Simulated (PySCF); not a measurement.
PySCF input:

```python
from pyscf import gto, scf, dft

mol = gto.M(
    atom='''
    C     0.00171763   -0.00263817    0.32505308
    F    -0.01708335    1.26042782   -0.06192073
    F     1.09904525   -0.61482395   -0.08303830
    F    -1.08310698   -0.64384509   -0.07174301
    ''',
    basis='def2-tzvpd',
    charge=0,
    spin=1,
    verbose=4,
)

mf = dft.UKS(mol, xc='mn15').density_fit(auxbasis='def2-universal-jkfit')
mf.grids.level = 4
mf.conv_tol = 1e-9
mf.max_cycle = 100
mf.max_memory = 1500
mf.kernel()
if not mf.converged:
    mf = mf.newton()
    mf.kernel(mf.make_rdm1())
for _ in range(2):
    mo, _, stable, _ = mf.stability(return_status=True)
    if stable:
        break
    mf.kernel(mf.make_rdm1(mo, mf.mo_occ))
mf.analyze()
```

Question: Predict the final energy.

Answer: -337.44014 Eh (MN15/def2-TZVPD).
